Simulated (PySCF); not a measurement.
Intended: hydrogen fluoride, triplet, at the geometry of the source list (a higher spin typed on purpose: for a closed-shell molecule this is an excited state), MP2/def2-SVP (PySCF).

Here is a job for PySCF.
```python
from pyscf import gto, scf, mp

mol = gto.Mole()
mol.atom = '''
F     0.88117929    0.00000000    0.00000000
H    -0.88117929    0.00000000    0.00000000
'''
mol.basis = 'def2-svp'
mol.charge = 0
mol.spin = 2
mol.verbose = 4
mol.build()

mf = scf.UHF(mol)
mf.kernel()

pt = mp.MP2(mf)
pt.kernel()
print('E(MP2) = %.10f' % pt.e_tot)
```

What the program printed (banner, timings and long lists left out):

```
PySCF version 2.14.0

[INPUT] verbose = 4
[INPUT] num. atoms = 2
[INPUT] num. electrons = 10
[INPUT] charge = 0
[INPUT] spin (= nelec alpha-beta = 2S) = 2
[INPUT] symmetry False subgroup None
[INPUT] Mole.unit = angstrom
[INPUT] Symbol           X                Y                Z      unit          X                Y                Z       unit  Magmom
[INPUT]  1 F      0.881179290000   0.000000000000   0.000000000000 AA    1.665187524739   0.000000000000   0.000000000000 Bohr   0.0
[INPUT]  2 H     -0.881179290000   0.000000000000   0.000000000000 AA   -1.665187524739   0.000000000000   0.000000000000 Bohr   0.0

nuclear repulsion = 2.70239833841306
number of shells = 9
number of NR pGTOs = 31
number of NR cGTOs = 19
basis = def2-svp
ecp = {}

******** <class 'pyscf.scf.uhf.UHF'> ********
method = UHF
initial guess = minao
damping factor = 0
level_shift factor = 0
DIIS = <class 'pyscf.scf.diis.CDIIS'>
diis_start_cycle = 1
diis_space = 8
diis_damp = 0
SCF conv_tol = 1e-09
SCF conv_tol_grad = None
SCF max_cycles = 50
direct_scf = True
direct_scf_tol = 1e-13
number electrons alpha = 6  beta = 4
Set gradient conv threshold to 3.16228e-05
init E= -99.2851873776826

cycle= 1 E= -99.7461587694974  delta_E= -0.461  |g|= 0.181  |ddm|= 0.878
cycle= 2 E= -99.7632594971213  delta_E= -0.0171  |g|= 0.0659  |ddm|= 0.175
cycle= 3 E= -99.7655881577919  delta_E= -0.00233  |g|= 0.0213  |ddm|= 0.068
cycle= 4 E= -99.7660445499335  delta_E= -0.000456  |g|= 0.00444  |ddm|= 0.037
cycle= 5 E= -99.7660688464878  delta_E= -2.43e-05  |g|= 0.000743  |ddm|= 0.00988
cycle= 6 E= -99.7660693415064  delta_E= -4.95e-07  |g|= 0.000164  |ddm|= 0.00108
cycle= 7 E= -99.7660693655143  delta_E= -2.4e-08  |g|= 2.6e-05  |ddm|= 0.000245
cycle= 8 E= -99.7660693662263  delta_E= -7.12e-10  |g|= 7.77e-06  |ddm|= 3.61e-05
Extra cycle  E= -99.7660693662771  delta_E= -5.08e-11  |g|= 4.05e-06  |ddm|= 7.05e-06
converged SCF energy = -99.7660693662771  <S^2> = 2.0034283  2S+1 = 3.0022846

******** <class 'pyscf.mp.ump2.UMP2'> ********
nocc = (np.int64(6), np.int64(4)), nmo = (19, 19)
E(UMP2) = -99.9084652839126  E_corr = -0.142395917635526
E(SCS-UMP2) = -99.9052020554654  E_corr = -0.139132689188248
E_corr(same-spin) = -0.0366258599704417
E_corr(oppo-spin) = -0.105770057665084
E(MP2) = -99.9084652839
```

Task: Find the mistake and give the fix.

Result: Coordinates in bohr were typed where the program reads ångström. The run ends without an error, but with the wrong result: -99.90847 Eh against -99.75457 Eh for the correct input (-96.6 kcal/mol). Signs: nuclear repulsion 2.70 Eh in place of 5.11 Eh; MP2 correlation energy -0.1424 Eh in place of -0.1505 Eh. Mend: convert the coordinates to ångström or declare the unit.
```diff
 mol.atom = '''
-F     0.88117929    0.00000000    0.00000000
-H    -0.88117929    0.00000000    0.00000000
+    F     0.466300    0.000000    0.000000
+    H    -0.466300    0.000000    0.000000
 '''
```
